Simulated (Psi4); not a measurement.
# UB2PLYP/def2-TZVPD (density fitting, density fitting for correlation, sweep point 3) run of C2H3B− (SMILES [BH2-]C#C)

What is the vertical ionisation energy of C2H3B− at UB2PLYP/def2-TZVPD (density fitting, density fitting for correlation, sweep point 3)? The job is set up through a Python script.

The calculation is run with Psi4 1.11.

## (1) The structure to begin with

The species is C2H3B− (6 atoms), meant as a doublet with charge -1. SMILES: `[BH2-]C#C`. Geometry: relaxed at GFN2-xTB.

Bond lengths: B1–C2 1.464 Å, C2–C3 1.247 Å, B1–H4 1.219 Å, B1–H5 1.219 Å, C3–H6 1.080 Å. Angles: B1–C2–C3 169.0°, C2–B1–H4 121.8°, C2–B1–H5 121.8°, C2–C3–H6 143.4°, H4–B1–H5 116.4°.

## (2) The energy at UB2PLYP/def2-TZVPD (density fitting, density fitting for correlation, sweep point 3)

Input file c2h3b.py:

```python
import psi4

psi4.set_memory(1600000000)
psi4.set_num_threads(1)
psi4.set_output_file('run.log', False)

geom = psi4.geometry("""
-1 2
B     -1.49654971     0.92759097    -1.06365125
C      0.52706351    -0.32301089     0.34948595
C      2.48995983    -1.33397657     1.17525847
H     -3.07280806    -0.27058988    -2.24178210
H     -1.75691617     3.21601151    -1.04292095
H      3.30925059    -2.21604403     2.82362878
units au
symmetry c1
""")

psi4.set_options({
    'basis': 'def2-TZVPD',
    'reference': 'uks',
    'puream': True,
    'scf_type': 'df',
    'num_frozen_docc': 3,
    'dft_radial_points': 35,
    'dft_spherical_points': 110,
    'maxiter': 150,
})

result, w = psi4.energy('b2plyp', return_wfn=True)
print(f'total energy {result:.8f} hartree = {result * 27.211386:.5f} eV')
for k, v in sorted(psi4.core.scalar_variables().items()):
    print(f'{k:45s} {v:18.10f}')
```

Launch:

```sh
python c2h3b.py
```

run.log, cut to the lines that bear on the results:

```text
[...]
  Running in c1 symmetry.
[...]
  Nuclear repulsion =   46.447729660170218
[...]
  Multiplicity = 2
[...]
  Nalpha       = 11
  Nbeta        = 10
[...]
    Number of basis functions: 138
[...]
   @DF-UKS iter   1:  -102.30210985593732   -7.50651e-01   4.81753e-03 DIIS/ADIIS
[...]
   @DF-UKS iter  11:  -102.58688740662244   -8.34828e-07   8.93801e-07 DIIS
[...]
   @S^2 Observed:                7.874450130E-01
[...]
    Orbital Energies [Eh]
    ---------------------
    Alpha Occupied:
       1A    -10.399075     2A    -10.392612     3A     -6.854478
       4A     -0.646668     5A     -0.447612     6A     -0.357459
       7A     -0.236090     8A     -0.198343     9A     -0.157287
      10A     -0.101270    11A      0.012454
    Alpha Virtual:
      12A      0.153351    13A      0.185577    14A      0.220417
      15A      0.237609    16A      0.248186    17A      0.266978
      18A      0.275707    19A      0.278357    20A      0.281996
      21A      0.290334    22A      0.292267    23A      0.317546
      24A      0.328916    25A      0.378459    26A      0.390698
[...]
  @DF-UKS Final Energy:  -102.58688740662244
   => Energetics <=
    Nuclear Repulsion Energy =             46.4477296601702179
    One-Electron Energy =                -233.0377517937516245
    Two-Electron Energy =                  91.7343303673720101
    DFT Exchange-Correlation Energy =      -7.7311956404130333
    Empirical Dispersion Energy =           0.0000000000000000
    VV10 Nonlocal Energy =                  0.0000000000000000
    Total Energy =                       -102.5868874066224379
[...]
 Multipole Moments:
 ------------------------------------------------------------------------------------
     Multipole            Electronic (a.u.)      Nuclear  (a.u.)        Total (a.u.)
 ------------------------------------------------------------------------------------
 L = 1.  Multiply by 2.5417464519 to convert [e a0] to [Debye]
 Dipole X            :          1.0512792           -0.4696363            0.5816429
 Dipole Y            :         -0.5554731            0.1248444           -0.4306286
 Dipole Z            :          0.4631076            0.1497082            0.6128159
 Magnitude           :                                                    0.9483105
[...]
```

Standard output:

```text
total energy -102.72675198 hartree = -2795.33730 eV
B2PLYP DOUBLE-HYBRID CORRECTION ENERGY             -0.1398645695
B2PLYP TOTAL ENERGY                              -102.7267519761
CURRENT ENERGY                                   -102.7267519761
CURRENT REFERENCE ENERGY                         -102.5868874066
DD SOLVATION ENERGY                                 0.0000000000
DFT FUNCTIONAL TOTAL ENERGY                      -102.5868874066
DFT TOTAL ENERGY                                 -102.7267519761
DFT VV10 ENERGY                                     0.0000000000
DFT XC ENERGY                                      -7.7311956404
DOUBLE-HYBRID CORRECTION ENERGY                    -0.1398645695
GRID ELECTRONS ALPHA                               11.0002001064
GRID ELECTRONS BETA                                 9.9998899155
GRID ELECTRONS TOTAL                               21.0000900219
NUCLEAR REPULSION ENERGY                           46.4477296602
ONE-ELECTRON ENERGY                              -233.0377517938
PCM POLARIZATION ENERGY                             0.0000000000
PE ENERGY                                           0.0000000000
SCF ITERATION ENERGY                             -102.5868874066
SCF ITERATIONS                                     11.0000000000
SCF TOTAL ENERGY                                 -102.5868874066
TWO-ELECTRON ENERGY                                91.7343303674
XC GRID RADIAL POINTS                              35.0000000000
XC GRID SPHERICAL POINTS                          110.0000000000
XC GRID TOTAL POINTS                            22724.0000000000
```

It took 4.2 s on 1 thread of Intel Xeon 6975P-C (Granite Rapids), shared host; peak memory 0.34 GiB.

## (3) Singlet neutral C2H3B at the same level

Input file job.py:

```python
import psi4

psi4.set_memory('1600 MB')
psi4.set_num_threads(1)
psi4.set_output_file('run.log', False)

mol = psi4.geometry("""
0 1
B     -1.49654971     0.92759097    -1.06365125
C      0.52706351    -0.32301089     0.34948595
C      2.48995983    -1.33397657     1.17525847
H     -3.07280806    -0.27058988    -2.24178210
H     -1.75691617     3.21601151    -1.04292095
H      3.30925059    -2.21604403     2.82362878
units au
symmetry c1
""")

psi4.set_options(dict(reference='rks', puream=True, scf_type='df', num_frozen_docc=3, dft_radial_points=35, dft_spherical_points=110))

E = psi4.energy('b2plyp/def2-TZVPD')
print('E =', round(E, 9))
```

Launch:

```sh
python job.py
```

run.log, cut to the lines that bear on the results:

```text
[...]
  Running in c1 symmetry.
[...]
  Nuclear repulsion =   46.447729660170218
[...]
  Multiplicity = 1
[...]
  Nalpha       = 10
  Nbeta        = 10
[...]
    Number of basis functions: 138
[...]
   @DF-RKS iter   1:  -102.43072774002894   -8.79269e-01   3.58267e-03 DIIS/ADIIS
[...]
   @DF-RKS iter   8:  -102.56447322543549   -6.46022e-08   4.36344e-07 DIIS
[...]
    Orbital Energies [Eh]
    ---------------------
    Doubly Occupied:
       1A    -10.650440     2A    -10.628098     3A     -7.130251
       4A     -0.878300     5A     -0.679980     6A     -0.585805
       7A     -0.475878     8A     -0.435432     9A     -0.361189
      10A     -0.328379
[...]
  @DF-RKS Final Energy:  -102.56447322543549
   => Energetics <=
    Nuclear Repulsion Energy =             46.4477296601702179
    One-Electron Energy =                -228.2300050588705744
    Two-Electron Energy =                  86.8314866111550288
    DFT Exchange-Correlation Energy =      -7.6136844378901554
    Empirical Dispersion Energy =           0.0000000000000000
    VV10 Nonlocal Energy =                  0.0000000000000000
    Total Energy =                       -102.5644732254354921
[...]
 Multipole Moments:
 ------------------------------------------------------------------------------------
     Multipole            Electronic (a.u.)      Nuclear  (a.u.)        Total (a.u.)
 ------------------------------------------------------------------------------------
 L = 1.  Multiply by 2.5417464519 to convert [e a0] to [Debye]
 Dipole X            :          0.6112872           -0.4696363            0.1416509
 Dipole Y            :         -0.2703073            0.1248444           -0.1454629
 Dipole Z            :          0.1144715            0.1497082            0.2641797
 Magnitude           :                                                    0.3331897
[...]
```

Standard output:

```text
E = -102.701118512
```

It took 3.9 s on 1 thread of Intel Xeon 6975P-C (Granite Rapids), shared host; peak memory 0.33 GiB.

## (4) Summary of results

Level: UB2PLYP/def2-TZVPD (density fitting, density fitting for correlation, sweep point 3), 3 core orbitals frozen.

```
                                                                quantity          value
                                            doublet C2H3B−: total energy  -102.72675 Eh
doublet C2H3B−: HOMO energy (SCF part's orbitals) (highest over α and β)        0.34 eV
 doublet C2H3B−: LUMO energy (SCF part's orbitals) (lowest over α and β)        4.17 eV
                                                    doublet C2H3B−: ⟨S²⟩          0.787
                                     singlet neutral C2H3B: total energy  -102.70112 Eh
                singlet neutral C2H3B: HOMO energy (SCF part's orbitals)       -8.94 eV
                singlet neutral C2H3B: LUMO energy (SCF part's orbitals)       -1.55 eV
              singlet neutral C2H3B: HOMO–LUMO gap (SCF part's orbitals)        7.39 eV
                     vertical ionisation energy (to the singlet neutral)       0.698 eV
```

**Reading.** Removing an electron at fixed nuclei costs 0.70 eV (67.3 kJ/mol). Only the singlet of the ionised species was computed; a triplet could lie lower. The HOMO (doublet C2H3B−) lies at positive energy, 0.34 eV; only total energies tell whether the electron is bound.
